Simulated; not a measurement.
The input (input.yaml):

```yaml
crystal:
  periodic: [false, false, false]
  atoms:
    - { symbol: B, position_ang: [-0.817016, 0.424385, -0.668269] }
    - { symbol: Al, position_ang: [0.714037, -0.31409, 0.607329] }
    - { symbol: F, position_ang: [1.180936, -1.928387, 0.435137] }
    - { symbol: H, position_ang: [-1.998982, 0.385927, -0.369] }
    - { symbol: H, position_ang: [-0.581766, 0.93867, -1.749213] }
    - { symbol: H, position_ang: [1.502791, 0.493495, 1.744006] }
basis:
  gaussian: { orbitals: def2-SVP }
hamiltonian:
  xc: pbe
  dispersion: d4
neb:
  order_check: false
  images: 7
  f_tol: 0.5
  max_iterations: 60
  initial_path: idpp
  final_atoms:
    - { symbol: B, position_ang: [-0.81596746, 0.42449624, -0.66866972] }
    - { symbol: Al, position_ang: [0.71398576, -0.31342032, 0.60708404] }
    - { symbol: F, position_ang: [1.18053548, -1.92787827, 0.43519817] }
    - { symbol: H, position_ang: [-0.58593942, 0.93819916, -1.75109367] }
    - { symbol: H, position_ang: [-1.99716512, 0.38520843, -0.36556331] }
    - { symbol: H, position_ang: [1.50455076, 0.49339476, 1.74303448] }
```

Launched with:

```bash
$ dft run input.yaml --threads 1 --pin off --max-ram 2048MiB --backend cpu --events-out ev --progress --plain --runs-dir out
```

Hardware: 1 thread of Arm Neoverse V1, with other jobs on the host.

Question: Roughly how long does this run take, and how much memory?

Answer: 24 s, with a peak of 0.1 GiB, for 2 band iterations.
